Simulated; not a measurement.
Born–Oppenheimer molecular dynamics of HOSSi (4 atoms, charge -1, multiplicity 1). It starts at the highest image of a converged band. Of that band: Neighbouring images differ by up to 1.8 eV, so the band resolves the path poorly. A vibrational analysis at the climbing image gives one clearly imaginary mode, 1592i cm⁻¹: a first-order saddle point.

The calculation used an electronic-structure code, RKS r2SCAN-D4/STO-3G.

```
ensemble                      : NVE (velocity Verlet)
time step                     : 0.5 fs
steps asked                   : 200
starting velocities drawn for : 100 K
seed                          : 11279
```

First frame:

```xyz
4
Properties=species:S:1:pos:R:3
O 1.154 0.987 0.937
Si 0.479 0.337 -0.389
S -0.573 -1.492 0.099
H -1.060 0.168 -0.646
```

Task: What does the run give?

Result: The run went to its last step.

```json
{
 "steps done": "200",
 "time covered": "100 fs",
 "mean temperature over the second half": "5560 K",
 "spread of the potential energy over the second half": "132.1 meV per atom",
 "mean potential energy of the second half above the start": "-353.1 meV per atom"
}
```

The conserved energy stayed within 1.1 meV per atom of its start (net change -0.34 meV per atom), so the integration is sound. The system heated up, since it started high on the potential surface and ran downhill. A run of 0.1 ps of so small a system gives no equilibrium averages. The orbitals stay closed-shell, which can raise the energy where a bond breaks towards radicals; this wasn't checked here. Limits of this set-up: minimal basis, an anion without diffuse functions, the dipole of an ion depends on the origin.

Task: What happens to the structure?

Result: The step under study would form S3–H4 and break Si2–H4. These pairs go: S3–H4 1.88 → 2.99 Å, Si2–H4 1.57 → 1.63 Å. In the last frame they stand as before the step (other bonds may differ from the relaxed reactants and products). These pairs come and go: their bonding changes 8 times, last at 78 of 100 fs, so the outcome isn't settled. It ends as one piece, HOSSi (total charge -1). Pairs count as bonded within 1.25 times the sum of covalent radii (0.12 Å more for H–H). Another seed would give other details.

Task: How do temperature and energy run in time?

Result: 
```tsv
time (fs)	T (K)	potential energy less start (eV)	conserved less start (meV/atom)
0.0	100	0.000	0.00
5.0	111	-0.003	0.01
10.0	716	-0.159	0.16
15.0	4824	-1.222	-0.28
20.0	6676	-1.701	-0.31
25.0	5580	-1.417	-0.01
30.0	7597	-1.939	-0.14
35.0	9235	-2.364	-0.58
40.0	4149	-1.047	-0.04
45.0	2121	-0.522	0.08
50.0	5213	-1.322	-0.06
55.0	4909	-1.243	-0.04
60.0	4163	-1.050	0.08
65.0	8451	-2.161	-0.58
70.0	8350	-2.134	-0.41
75.0	4840	-1.225	-0.02
80.0	4420	-1.118	-0.25
85.0	2663	-0.662	0.23
90.0	2881	-0.719	0.06
95.0	6961	-1.775	-0.39
100.0	8607	-2.201	-0.34
```

Time of the run: 7.2 min on 1 thread of Intel(R) Xeon(R) Processor @ 2.50GHz (Skylake/Cascade Lake), with other jobs on the host, peak memory 0.18 GiB.
